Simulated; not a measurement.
Relaxing MgTi₂

All numbers below come from an electronic-structure code, DFT PBE, scalar-relativistic, plane waves, PAW. Cutoff 420 eV, Γ-centred k mesh, Gaussian smearing, no spin polarisation in the final step.

MgTi₂ was placed on the sites of a reported MgGa2 cell (P6_3/mmc, No. 194), with Ti in place of Ga, at a guessed volume.

```
Mg Ti
1.0
     4.35495    0.00000    0.00000
    -2.17748    3.77150    0.00000
     0.00000    0.00000    7.00122
Mg Ti
2 4
Cartesian
  0.0000 0.0000 1.7503
  0.0000 0.0000 5.2509
  0.0000 2.5143 3.1505
  2.1775 1.2572 6.6512
  0.0000 2.5143 0.3501
  2.1775 1.2572 3.8507
```

Cell and atoms relax at zero pressure; the relaxation can't lower the symmetry of the start. After a coarse first stage the cell is made exact in the group found at 0.06 Å.

The zero of energy is the elements' standard structures at the same level; no fitted shifts are applied.

Problem. Which crystal results?

Solution. It ends in P6/mmm (No. 191). Conventional cell: a = 4.747 Å, c = 2.814 Å. Mg is coordinated by 2 Mg at 2.81 Å and 12 Ti at 3.08 Å; Ti is coordinated by 5 Ti at 2.74–2.81 Å and 6 Mg at 3.08 Å.

```xyz
3
Lattice="4.7474 0.0000 0.0000 -2.3737 4.1114 0.0000 0.0000 0.0000 2.8136" Properties=species:S:1:pos:R:3 pbc="T T T"
Mg    0.0000    0.0000    1.4068
Ti    0.0000    2.7409    0.0000
Ti    2.3737    1.3705    0.0000
```

Problem. What are its volume, energy, density and gap?

Solution. The volume per atom is 18.31 Å³ and the density is 3.63 g/cm³. The energy over the elements is 0.25 eV/atom. The gap on the 12×12×16 mesh is 0 eV (a metal).

The final run used a 12×12×16 mesh on its 3-atom cell and 0.10 eV smearing. For metals, differences of a few meV/atom aren't resolved. Symmetry constrained the relaxation, so the result can be a saddle point. The steps took about 2 core-minutes in all.